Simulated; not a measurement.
Results of PBEsol (plane waves, PAW) for spinel ZnGa₂O₄.

Settings: plane-wave cutoff 520 eV, 6×6×6 k mesh, scalar-relativistic PAW data made under PBE.

Computed at the level's own relaxed cell.

Elastic tensor (GPa, Voigt notation, ions relaxed):

```
  257.2   152.2   152.2     0.0     0.0     0.0
  152.2   257.2   152.2     0.0     0.0     0.0
  152.2   152.2   257.2     0.0     0.0     0.0
    0.0     0.0     0.0   110.7     0.0     0.0
    0.0     0.0     0.0     0.0   110.7     0.0
    0.0     0.0     0.0     0.0     0.0   110.7
```

Worked from these constants: the tetragonal shear constant is C′ = (C11 − C12)/2 = 52.5 GPa against C44 = 110.7 GPa, so the tetragonal shear is the softer. The Zener ratio C44/C′ is 2.11 (1 for an isotropic solid), and the Cauchy pressure C12 − C44 is 41.5 GPa. With C11 + 2C12 = 561.6 GPa all three Born conditions hold; they don't test modes at the zone boundary.
